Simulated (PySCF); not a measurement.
# PBE0/STO-3G run of AlH2F (SMILES [H][Al]([H])[F])

Aim: the vertical singlet–triplet gap of AlH2F at PBE0/STO-3G, from 2 runs. The job is set up through a Python script.

The results are computed with PySCF 2.14.0.

21 further runs of the same task are left out: 3 that didn't finish, 18 set aside as unsound or not needed.

## Step 1: The structure to begin with

AlH2F has 4 atoms, charge 0, and is taken as a singlet. SMILES: `[H][Al]([H])[F]`. The shape comes from GFN2-xTB, which is rough for such elements, and wasn't checked as a minimum.

Bond lengths: Al1–F4 1.642 Å, Al1–H2 1.528 Å, Al1–H3 1.528 Å. Angles: H2–Al1–F4 119.2°, H3–Al1–F4 119.2°, H2–Al1–H3 121.7°.

## Step 2: A single-point energy at PBE0/STO-3G

job.py

```python
# AlH2F
from pyscf import gto, dft

molecule = gto.Mole()
molecule.atom = '''
Al     0.037039     0.061756     0.001776
H      2.923236    -0.033769     0.026607
H     -1.396489     2.567798    -0.036698
F     -1.563786    -2.595784     0.008315
'''
molecule.spin = 0
molecule.basis = 'sto-3g'
molecule.max_memory = 1860
molecule.verbose = 3
molecule.unit = 'bohr'
molecule.build()

myscf = dft.RKS(molecule)
myscf.xc = 'pbe0'
myscf.conv_tol = 1e-10
myscf.grids.level = 5
myscf.kernel()
if not myscf.converged:
    myscf = myscf.newton().run(myscf.mo_coeff, myscf.mo_occ)

e_final = myscf.e_tot
print('E = %.10f Eh' % e_final)
```

Started as:

```
$ OMP_NUM_THREADS=1 python job.py
```

The log of the run:

```text
converged SCF energy = -338.914243789435
E = -338.9142437894 Eh
```

Run time: 2 s. Hardware: 1 thread of Intel Xeon Platinum 8488C (Sapphire Rapids), shared host; peak memory 0.18 GiB.

## Step 3: The triplet

input.xyz

```xyz
4
AlFH2
Al     0.019600     0.032680     0.000940
H      1.546910    -0.017870     0.014080
H     -0.738990     1.358820    -0.019420
F     -0.827520    -1.373630     0.004400
```

calc.py

```python
from pyscf import gto, dft

mol = gto.Mole()
mol.atom = 'input.xyz'
mol.max_memory = 1860
mol.verbose = 4
mol.basis = 'sto-3g'
mol.charge = 0
mol.spin = 2
mol.build()

ks = dft.UKS(mol, xc='pbe0')
ks.grids.level = 5
ks.conv_tol = 1e-10
ks.kernel()
if not ks.converged:
    ks = ks.newton().run(ks.mo_coeff, ks.mo_occ)

e_tot = ks.e_tot
print('Final energy', e_tot)
```

Started as:

```
$ OMP_NUM_THREADS=1 python calc.py
```

The log of the run:

```text
PySCF version 2.14.0

[INPUT] num. atoms = 4
[INPUT] num. electrons = 24
[INPUT] charge = 0
[INPUT] spin (= nelec alpha-beta = 2S) = 2
[INPUT] symmetry False subgroup None
[INPUT] Mole.unit = angstrom
[INPUT] Symbol           X                Y                Z      unit          X                Y                Z       unit  Magmom
[INPUT]  1 Al     0.019600000000   0.032680000000   0.000940000000 AA    0.037038632041   0.061756249751   0.001776342557 Bohr   0.0
[INPUT]  2 H      1.546910000000  -0.017870000000   0.014080000000 AA    2.923236239351  -0.033769405846   0.026607343834 Bohr   0.0
[INPUT]  3 H     -0.738990000000   1.358820000000  -0.019420000000 AA   -1.396488708792   2.567797652581  -0.036698481339 Bohr   0.0
[INPUT]  4 F     -0.827520000000  -1.373630000000   0.004400000000 AA   -1.563786162600  -2.595784496486   0.008314794948 Bohr   0.0

[... 40 lines left out ...]
[... the frontier-level lines of each cycle are left out ...]
[... 5 lines left out ...]
[... 5 lines left out ...]
[... 5 lines left out ...]
[... 5 lines left out ...]
[... 5 lines left out ...]
[... 5 lines left out ...]
[... 5 lines left out ...]
[... 5 lines left out ...]

cycle= 9 E= -338.64039888172  delta_E= -5.82e-08  |g|= 7.99e-05  |ddm|= 0.000385


cycle= 10 E= -338.640398887528  delta_E= -5.81e-09  |g|= 1.46e-06  |ddm|= 0.00013


cycle= 11 E= -338.640398887532  delta_E= -3.69e-12  |g|= 8.1e-07  |ddm|= 6.68e-06


Extra cycle  E= -338.640398887532  delta_E= -2.84e-13  |g|= 8.54e-07  |ddm|= 4.14e-06
converged SCF energy = -338.640398887532  <S^2> = 2.001875  2S+1 = 3.0012497
Final energy -338.64039888753183
```

It took 3.3 s on 1 thread of Intel Xeon Platinum 8488C (Sapphire Rapids), shared host; peak memory 0.2 GiB.

## Step 4: Results

Level: PBE0/STO-3G.

| quantity | value |
| --- | --- |
| singlet: total energy | -338.91424 Eh |
| singlet: dipole moment | 0.18 D |
| singlet: HOMO energy | -4.39 eV |
| singlet: LUMO energy | 4.95 eV |
| singlet: HOMO–LUMO gap | 9.33 eV |
| triplet: total energy | -338.64040 Eh |
| triplet: dipole moment | 0.66 D |
| triplet: ⟨S²⟩ | 2.002 |
| vertical energy of the triplet above the singlet | 7.452 eV |

At this shape the triplet lies 7.45 eV (172 kcal/mol) above the singlet. In a minimal basis such a difference can be off by several eV, whatever the method. Mulliken charges (triplet) run from -0.13 on H3 to +0.34 on Al1.
